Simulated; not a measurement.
Nudged elastic band run: CH₆BCl

The input (input.yaml):

```yaml
crystal:
  periodic: [false, false, false]
  atoms:
    - { symbol: B, position_ang: [0.023217, 0.162067, 0.287284] }
    - { symbol: C, position_ang: [0.064281, 0.404025, 1.83077] }
    - { symbol: H, position_ang: [-0.866587, 0.175741, 2.35885] }
    - { symbol: H, position_ang: [0.908321, -0.065492, 2.34507] }
    - { symbol: H, position_ang: [0.214005, 1.492386, 1.937526] }
    - { symbol: H, position_ang: [1.036525, 0.020253, -0.333069] }
    - { symbol: H, position_ang: [-1.002014, 0.262516, -0.321363] }
    - { symbol: Cl, position_ang: [-0.306176, -2.77237, 0.393662] }
    - { symbol: H, position_ang: [-0.505572, -2.865926, 1.660869] }
basis:
  gaussian: { orbitals: "6-31G*" }
hamiltonian:
  xc: cam_b3lyp
neb:
  order_check: false
  images: 7
  f_tol: 0.5
  max_iterations: 60
  final_atoms:
    - { symbol: B, position_ang: [-0.0767103, -0.65775903, -0.78552868] }
    - { symbol: C, position_ang: [-0.010661, 0.01237559, 2.66566194] }
    - { symbol: H, position_ang: [-0.8885395, 0.3130674, 3.24110945] }
    - { symbol: H, position_ang: [0.8777007, 0.05945955, 3.2989463] }
    - { symbol: H, position_ang: [0.11475843, 0.69130205, 1.81775578] }
    - { symbol: H, position_ang: [1.03170879, -0.2281834, -0.78055066] }
    - { symbol: H, position_ang: [-1.04988175, 0.02427719, -0.77088657] }
    - { symbol: Cl, position_ang: [-0.28665267, -2.38942286, -0.83514259] }
    - { symbol: H, position_ang: [-0.1457227, -1.0119165, 2.30823403] }
  initial_path:
    images:
      - { positions_ang: [[0.023217, 0.162067, 0.287284], [0.064281, 0.404025, 1.83077], [-0.866587, 0.175741, 2.35885], [0.908321, -0.065492, 2.34507], [0.214005, 1.492386, 1.937526], [1.036525, 0.020253, -0.333069], [-1.002014, 0.262516, -0.321363], [-0.306176, -2.77237, 0.393662], [-0.505572, -2.865926, 1.660869]] }
      - { positions_ang: [[0.01580165, 0.11396304, 0.21313047], [0.04885993, 0.30855023, 1.85806318], [-0.89849338, 0.0617359, 2.34997379], [0.87482357, -0.21817317, 2.34025275], [0.21870996, 1.38248563, 2.0235864], [1.0327137, 0.00444738, -0.40204653], [-1.011432, 0.18444919, -0.39083159], [-0.29786767, -2.59009849, 0.47710865], [-0.41711577, -2.43415971, 1.6903619]] }
      - { positions_ang: [[0.0083863, 0.06585908, 0.13897694], [0.03343886, 0.21307547, 1.88535636], [-0.93039975, -0.0522692, 2.34109758], [0.84132614, -0.37085434, 2.33543549], [0.22341493, 1.27258526, 2.10964679], [1.0289024, -0.01135825, -0.47102406], [-1.02085001, 0.10638238, -0.46030019], [-0.28955934, -2.40782697, 0.5605553], [-0.32865954, -2.00239343, 1.71985479]] }
      - { positions_ang: [[0.00097095, 0.01775512, 0.06482341], [0.0180178, 0.1176007, 1.91264955], [-0.96230613, -0.1662743, 2.33222136], [0.80782871, -0.52353551, 2.33061824], [0.22811989, 1.16268489, 2.19570719], [1.02509111, -0.02716387, -0.54000159], [-1.03026801, 0.02831557, -0.52976878], [-0.28125102, -2.22555546, 0.64400195], [-0.2402033, -1.57062714, 1.74934769]] }
      - { positions_ang: [[-0.0064444, -0.03034883, -0.00933012], [0.00259673, 0.02212594, 1.93994273], [-0.9942125, -0.2802794, 2.32334515], [0.77433127, -0.67621669, 2.32580098], [0.23282486, 1.05278452, 2.28176758], [1.02127981, -0.04296949, -0.60897912], [-1.03968601, -0.04975124, -0.59923738], [-0.27294269, -2.04328394, 0.7274486], [-0.15174707, -1.13886086, 1.77884058]] }
      - { positions_ang: [[-0.02401087, -0.18720138, -0.20337976], [-0.0007177, 0.01968835, 2.12137253], [-0.96779425, -0.1319427, 2.55278622], [0.80017363, -0.49229763, 2.56908731], [0.20330825, 0.96241391, 2.16576463], [1.02388705, -0.08927297, -0.65187201], [-1.04223495, -0.03124413, -0.64214967], [-0.27637018, -2.12981867, 0.3368008], [-0.15024098, -1.10712477, 1.91118894]] }
      - { positions_ang: [[-0.04157735, -0.34405393, -0.3974294], [-0.00403213, 0.01725077, 2.30280234], [-0.941376, 0.016394, 2.7822273], [0.82601599, -0.30837857, 2.81237364], [0.17379165, 0.87204329, 2.04976168], [1.0264943, -0.13557645, -0.69476489], [-1.04478388, -0.01273702, -0.68506197], [-0.27979768, -2.2163534, -0.053847], [-0.14873489, -1.07538868, 2.04353731]] }
      - { positions_ang: [[-0.05914382, -0.50090648, -0.59147904], [-0.00734657, 0.01481318, 2.48423214], [-0.91495775, 0.1647307, 3.01166837], [0.85185834, -0.12445951, 3.05565997], [0.14427504, 0.78167267, 1.93375873], [1.02910155, -0.18187993, -0.73765778], [-1.04733282, 0.00577008, -0.72797427], [-0.28322517, -2.30288813, -0.44449479], [-0.14722879, -1.04365259, 2.17588567]] }
      - { positions_ang: [[-0.0767103, -0.65775903, -0.78552868], [-0.010661, 0.01237559, 2.66566194], [-0.8885395, 0.3130674, 3.24110945], [0.8777007, 0.05945955, 3.2989463], [0.11475843, 0.69130205, 1.81775578], [1.03170879, -0.2281834, -0.78055066], [-1.04988175, 0.02427719, -0.77088657], [-0.28665267, -2.38942286, -0.83514259], [-0.1457227, -1.0119165, 2.30823403]] }
```

Launched with:

```bash
$ dft run input.yaml --threads 2 --pin off --max-ram 3072MiB --backend cpu --events-out ev --progress --plain --runs-dir out
```

Output, in part (warnings, iteration lines, the closing report on the highest movable image, with atoms numbered from 0):

```
NEB end point (image 0): max|allowed force component| = 1.642e-2 eV/Å (the criterion of neb.relax_end_points is 1.000e-1)
NEB end point (image 8): max|allowed force component| = 2.889e-2 eV/Å (the criterion of neb.relax_end_points is 1.000e-1)
NEB iter   1: max|band force component| = 1.158e1 eV/Å  barrier→ = 3.6556 eV  barrier← = 4.8386 eV  Δτ_max = 0.2000 Å  (220 SCF iters)
NEB iter   2: max|band force component| = 2.702e0 eV/Å  barrier→ = 1.9777 eV  barrier← = 3.1607 eV  Δτ_max = 0.1997 Å  (199 SCF iters)
NEB iter   3: max|band force component| = 2.504e0 eV/Å  barrier→ = 1.4286 eV  barrier← = 2.6116 eV  Δτ_max = 0.2000 Å  (195 SCF iters)
NEB iter   4: max|band force component| = 2.482e0 eV/Å  barrier→ = 1.0678 eV  barrier← = 2.2508 eV  Δτ_max = 0.2000 Å  (194 SCF iters)
NEB iter   5: max|band force component| = 2.251e0 eV/Å  barrier→ = 0.7036 eV  barrier← = 1.8866 eV  Δτ_max = 0.1920 Å  (193 SCF iters)
NEB iter   6: max|band force component| = 1.445e0 eV/Å  barrier→ = 0.6829 eV  barrier← = 1.8659 eV  Δτ_max = 0.1435 Å  (192 SCF iters)
NEB iter   7: max|band force component| = 5.161e-1 eV/Å  barrier→ = 0.6015 eV  barrier← = 1.7845 eV  Δτ_max = 0.0557 Å  (181 SCF iters)
NEB iter   8: max|band force component| = 8.632e-1 eV/Å  barrier→ = 0.5924 eV  barrier← = 1.7754 eV  CI = image 3  Δτ_max = 0.2000 Å  (174 SCF iters)
NEB iter   9: max|band force component| = 8.810e-1 eV/Å  barrier→ = 0.8077 eV  barrier← = 1.9907 eV  CI = image 3  Δτ_max = 0.0924 Å  (190 SCF iters)
NEB iter  10: max|band force component| = 5.624e-1 eV/Å  barrier→ = 0.8093 eV  barrier← = 1.9923 eV  CI = image 3  Δτ_max = 0.1043 Å  (181 SCF iters)
NEB iter  11: max|band force component| = 1.917e0 eV/Å  barrier→ = 0.8061 eV  barrier← = 1.9891 eV  CI = image 3  Δτ_max = 0.0506 Å  (179 SCF iters)
NEB iter  12: max|band force component| = 3.397e-1 eV/Å  barrier→ = 0.8041 eV  barrier← = 1.9871 eV  CI = image 3  Δτ_max = 0.0000 Å  (342 SCF iters)
Total energy: -14330.93971366 eV, -526.6523206171 hartree
Atom 0 at    -0.038683    -0.265978     0.264641 Å, force    -0.013530     0.013031     0.091071 eV/Å
Atom 1 at    -0.010631     0.052093     1.930503 Å, force     0.017318    -0.037102    -0.079340 eV/Å
Atom 2 at    -0.966623     0.010653     2.456034 Å, force     0.000257    -0.006377     0.023152 eV/Å
Atom 3 at     0.787239    -0.344487     2.565706 Å, force     0.012712     0.012491     0.006281 eV/Å
Atom 4 at     0.233820     1.109643     1.769755 Å, force    -0.020627     0.001295    -0.015167 eV/Å
Atom 5 at     1.025514    -0.144671    -0.244755 Å, force     0.005942    -0.010570     0.008970 eV/Å
Atom 6 at    -1.055417     0.098352    -0.225745 Å, force     0.014238     0.002473    -0.011611 eV/Å
Atom 7 at    -0.282244    -2.423539     0.333916 Å, force    -0.002703    -0.013739    -0.015750 eV/Å
Atom 8 at    -0.126974    -1.278867     1.309544 Å, force    -0.013607     0.038499    -0.007605 eV/Å
Dipole moment:     0.049921     0.339509     0.408253 e Å
```

The run converged. The threshold of 0.5 eV/Å is loose, so the images may lie well off the minimum-energy path. The order of the stationary point at the top wasn't checked. The orbitals stay closed-shell, which can raise the energy where a bond breaks towards radicals; this wasn't checked here.

Final band (atoms are numbered from 1 in the order of the input):

```
image  path coordinate (Å)  energy (kcal/mol)  B1–C2 (Å)  Cl8–H9 (Å)  B1–Cl8 (Å)
    0                 0.00                0.0       1.56        1.29        2.95
    1                 0.70                0.6       1.57        1.29        2.95
    2                 1.40                4.7       1.58        1.30        2.71
    3                 2.10               18.5       1.70        1.51        2.17
    4                 2.69               -4.2       2.04        1.98        1.89
    5                 3.27              -19.6       2.50        2.36        1.78
    6                 3.85              -25.4       2.90        2.74        1.75
    7                 4.43              -26.6       3.21        3.15        1.75
    8                 5.00              -27.3       3.52        3.43        1.75
```

The run took 2.6 min on 2 threads of Intel(R) Xeon(R) Platinum 8259CL CPU @ 2.50GHz (Skylake/Cascade Lake), on a shared host, peak memory 0.15 GiB.
